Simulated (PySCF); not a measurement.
# n-ethylethylenediamine (C4H12N2): runs on many settings

Aim: see how n-ethylethylenediamine (C4H12N2) (`CCNCCN`) answers to the choice of functional, basis, grid and SCF options, and what happens with inputs that are wrong on purpose.

Computed with PySCF 2.14.0, with density-fitted response routines of our own, on a single molecule, in the gas phase or a continuum. Atoms are numbered from 0 throughout.

### 1 Starting geometry

18 atoms, charge 0, multiplicity 1; geometry from: GFN2-xTB.

Bonds of the start (Å): C0–C1 1.52, C1–N2 1.45, N2–C3 1.45, C3–C4 1.54, C4–N5 1.45, C0–H6 1.09, C0–H7 1.09, C0–H8 1.09, C1–H9 1.09, C1–H10 1.11, N2–H11 1.02, C3–H12 1.09, C3–H13 1.10, C4–H14 1.09, C4–H15 1.09, N5–H16 1.02, N5–H17 1.02.

### 2 Ultraviolet spectrum: PBE0/def2-SVPD

Job settings and geometry (Å):

```
{"job": {"kind": "uv", "xc": "PBE0", "basis": "def2-SVPD", "nstates": 1, "ntriplets": 2, "tda": false}, "charge": 0, "multiplicity": 1}
C      2.476388     0.644619    -0.055269
C      1.246754    -0.119338     0.413949
N      0.267400    -0.209143    -0.655521
C     -0.904838    -1.002146    -0.323093
C     -1.877190    -0.188464     0.550529
N     -2.239108     1.094290    -0.020646
H      2.971578     0.113809    -0.866450
H      2.188358     1.629655    -0.413031
H      3.180798     0.759952     0.764471
H      0.785236     0.413545     1.249243
H      1.546395    -1.118809     0.780405
H      0.718530    -0.596638    -1.479150
H     -1.410176    -1.260239    -1.258542
H     -0.646253    -1.941285     0.197531
H     -1.427305     0.001225     1.527901
H     -2.789021    -0.771197     0.706989
H     -2.711815     0.951273    -0.908192
H     -1.384489     1.605208    -0.222781
```

With the program's defaults for keys left out, this is: TDDFT PBE0/def2-SVPD, vertical, gas phase, core orbitals frozen in the response.

Run with:

```bash
OMP_NUM_THREADS=1 python probes_run.py task.json out
```

This one command runs all jobs of the session in turn.

The program printed:

```text
coarse grid: 13912 points
cycle   1  E = -268.5637359883  dE =  3.990e-01  |g| = 4.371e-01  |ddm| = 5.567e+00
cycle   2  E = -268.5452574865  dE =  1.848e-02  |g| = 5.373e-01  |ddm| = 3.077e+00
cycle   3  E = -268.6135757668  dE = -6.832e-02  |g| = 5.360e-02  |ddm| = 1.721e+00
cycle   4  E = -268.6140800157  dE = -5.042e-04  |g| = 2.352e-02  |ddm| = 1.118e-01
cycle   5  E = -268.6142023385  dE = -1.223e-04  |g| = 4.918e-03  |ddm| = 3.980e-02
cycle   6  E = -268.6142073363  dE = -4.998e-06  |g| = 1.377e-03  |ddm| = 1.288e-02
final grid: 131280 points
cycle   7  E = -268.6452662893  dE = -5.649e-05  |g| = 9.186e-03  |ddm| = 1.372e-01
cycle   8  E = -268.6452581133  dE =  8.176e-06  |g| = 1.095e-02  |ddm| = 4.787e-02
cycle   9  E = -268.6452875787  dE = -2.947e-05  |g| = 7.586e-04  |ddm| = 2.555e-02
cycle  10  E = -268.6452876948  dE = -1.161e-07  |g| = 2.684e-04  |ddm| = 2.157e-03
cycle  11  E = -268.6452877103  dE = -1.545e-08  |g| = 5.119e-05  |ddm| = 6.152e-04
cycle  12  E = -268.6452877108  dE = -5.613e-10  |g| = 1.548e-05  |ddm| = 1.776e-04
converged SCF energy = -268.6452877108

Static polarisability (au): isotropic 69.293, principal 62.839 67.088 77.951

Singlet excitations
state   eV       nm        f      main configurations
  1   5.9867    207.1   0.00389   H->L 0.82, H-1->L 0.11

Triplet excitations (Tamm-Dancoff, eV): 5.7759 6.0184
```

Run time: 70 s. Hardware: 1 thread, shared host.

The orbitals next to the gap, with their largest atomic shares:

```csv
orbital,eV,atoms
HOMO−3,-9.87,"C1 19 %, C0 19 %, N2 13 %"
HOMO−2,-9.36,"C3 16 %, C4 16 %, H12 10 %"
HOMO−1,-6.76,"N5 37 %, N2 33 %, C1 6 %"
HOMO,-6.54,"N5 28 %, N2 27 %, C3 12 %"
LUMO,0.65,"C0 14 %, C3 12 %, H11 11 %"
LUMO+1,1.18,"C0 18 %, H12 11 %, C3 10 %"
LUMO+2,1.31,"H14 15 %, H9 14 %, H11 14 %"
```

With each of the 1 states as a Gaussian band of 0.4 eV half-width at 1/e, the curve within the window shown has maxima at 207 nm (ε 160) L/(mol cm). Beyond the last state computed it falls off for lack of states. The curve at chosen wavelengths:

| nm | ε (L/mol/cm) |
| --- | --- |
| 197 | 90 |
| 198 | 100 |
| 200 | 121 |
| 201 | 130 |
| 202 | 138 |
| 203 | 145 |
| 205 | 155 |
| 206 | 157 |
| 207 | 157 |
| 209 | 154 |
| 210 | 150 |
| 211 | 145 |
| 212 | 138 |
| 214 | 123 |
| 215 | 115 |
| 216 | 106 |
| 217 | 97 |
| 219 | 79 |
| 220 | 71 |
| 221 | 63 |
| 223 | 49 |
| 224 | 43 |
| 225 | 37 |
| 226 | 32 |
| 228 | 23 |
| 229 | 20 |

Ground-state properties from the same run:

```csv
property,computed
dipole moment (D),2.25
polarisability (Å³),10.27
HOMO–LUMO gap (eV),7.19
−ε(HOMO) (eV),6.54
```

### 3 NMR shieldings: BLYP/6-311G**

Same as in step 2 but for these lines:

```diff
@@ -1,2 +1,2 @@
-{"job": {"kind": "uv", "xc": "PBE0", "basis": "def2-SVPD", "nstates": 1, "ntriplets": 2, "tda": false}, "charge": 0, "multiplicity": 1}
+{"job": {"kind": "nmr", "xc": "BLYP", "basis": "6-311G**", "pop": true, "scf": {"conv": 1e-06}}, "charge": 0, "multiplicity": 1}
 C      2.476388     0.644619    -0.055269
```

Level: GIAO BLYP/6-311G** NMR shielding, non-relativistic, gas phase.

The program printed:

```text
final grid: 131280 points
cycle   1  E = -268.9377414657  dE =  3.435e-01  |g| = 7.151e-01  |ddm| = 3.040e+00
cycle   2  E = -268.7003784513  dE =  2.374e-01  |g| = 1.223e+00  |ddm| = 2.073e+00
cycle   3  E = -269.0648757512  dE = -3.645e-01  |g| = 1.218e-01  |ddm| = 1.498e+00
cycle   4  E = -269.0673338537  dE = -2.458e-03  |g| = 6.424e-02  |ddm| = 1.535e-01
cycle   5  E = -269.0681703037  dE = -8.365e-04  |g| = 1.354e-02  |ddm| = 5.480e-02
cycle   6  E = -269.0682038670  dE = -3.356e-05  |g| = 4.875e-03  |ddm| = 1.367e-02
cycle   7  E = -269.0682088686  dE = -5.002e-06  |g| = 9.193e-04  |ddm| = 4.557e-03
cycle   8  E = -269.0682090394  dE = -1.708e-07  |g| = 2.748e-04  |ddm| = 1.115e-03
converged SCF energy = -269.0682090394

GIAO shielding tensors (ppm)
atom      isotropic    diamagn.    paramagn.     s11        s22        s33       span
  0 C      163.436     243.912     -80.476    149.310    156.809    184.188     34.878
  1 C      132.683     244.854    -112.172    102.178    135.553    160.317     58.139
  2 N      197.527     312.095    -114.568    151.734    215.206    225.642     73.909
  3 C      118.802     244.412    -125.610     96.643    120.221    139.541     42.899
  4 C      134.336     244.749    -110.413    108.356    132.913    161.739     53.384
  5 N      228.486     317.923     -89.437    195.012    221.660    268.786     73.774
  6 H       31.248      29.847       1.401     27.859     29.518     36.366      8.508
  7 H       30.844      29.880       0.964     27.288     29.596     35.648      8.361
  8 H       30.880      28.784       2.096     27.074     28.410     37.156     10.081
  9 H       29.234      32.469      -3.235     24.232     30.776     32.694      8.462
 10 H       29.462      31.150      -1.688     25.701     28.251     34.433      8.732
 11 H       31.904      33.453      -1.549     23.090     33.154     39.469     16.379
 12 H       29.506      31.612      -2.106     25.060     28.237     35.222     10.162
 13 H       29.108      31.161      -2.053     25.088     28.739     33.496      8.408
 14 H       29.141      31.061      -1.920     24.816     29.393     33.214      8.398
 15 H       29.554      29.771      -0.218     24.870     29.147     34.644      9.773
 16 H       32.631      32.137       0.493     26.856     29.418     41.619     14.763
 17 H       30.297      33.035      -2.739     22.653     30.479     37.759     15.106
```

Wall time 79 s (1 thread, shared host).

The references, computed at this level on geometries of the same kind, shield at (ppm): 1H TMS 32.24, 13C TMS 182.2, 15N NH3 272.7. Their shielding less the atom's gives the shift. The references are single molecules in the gas phase, so shifts against H2O, NH3, PH3, H3PO4 or CFCl3 are not on the usual liquid scales and can be off by tens of ppm. Atoms listed in one row are averaged.

```csv
atoms,environment,σ (ppm),δ (ppm)
C3,sp3 CH2 bonded to N,118.8,63.4
C1,sp3 CH2 bonded to N,132.7,49.5
C4,sp3 CH2 bonded to N,134.3,47.9
C0,methyl carbon,163.4,18.8
"H12, H13",hydrogen on an sp3 CH2 bonded to N,29.31,2.93
"H14, H15",hydrogen on an sp3 CH2 bonded to N,29.35,2.89
"H9, H10",hydrogen on an sp3 CH2 bonded to N,29.35,2.89
"H6, H7, H8",hydrogen on a methyl carbon,30.99,1.25
"H16, H17",hydrogen on an amine nitrogen,31.46,0.78
H11,hydrogen on an amine nitrogen,31.90,0.33
N2,amine nitrogen,197.5,75.2
N5,amine nitrogen,228.5,44.3
```

The run also stored atomic charges by several schemes (e):

```csv
atoms,Mulliken,IAO,Hirshfeld,ESP fit
C0,-0.29,-0.42,-0.10,-0.38
C1,-0.10,-0.13,-0.01,0.24
N2,-0.35,-0.40,-0.14,-0.70
C3,-0.12,-0.17,-0.02,-0.18
C4,-0.12,-0.14,-0.02,0.32
N5,-0.41,-0.57,-0.23,-0.90
```

Mayer bond orders: C0–C1 1.02, C1–N2 1.00, N2–C3 1.02, C3–C4 0.97, C4–N5 1.06.

(Continued in part 2 of 2.)
